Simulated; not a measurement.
Input file:

```yaml
crystal:
  periodic: [false, false, false]
  atoms:
    - {symbol: F, position_ang: [0.000000, 0.000000, 0.000000]}
    - {symbol: As, position_ang: [0.000000, 0.000000, 1.847000]}
basis:
  gaussian: {orbitals: aug-cc-pVDZ}
total_charge: -1
magnetization: {spin_polarized: false, initial_magnetization: 1}
correlation: {active_space: {window: {electrons: 3, orbitals: 3}, states: [{multiplicity: 2, weights: [0]}]}}
scf: {lower_state_search: full}
```

```sh
$ dft run in.yaml --threads 1 --pin off --events-out ev --progress --plain --max-ram 2393MiB
```

**Question.** One thing in this input was set wrong on purpose, beside settings that are merely unusual. What is the gravest fault, and what does the program do?

**Answer.** Impossible set of states or weights. How the run ends: refused.
```
Error: set 0 asks for 1 states and needs as many positive weights; it has [0.0]
```

Cost: the calculation behind this (2 atoms in its input) lasted 0.03 s of wall time on one thread of Arm Neoverse V1. The host was shared, so the time is rough. The program was a development build.
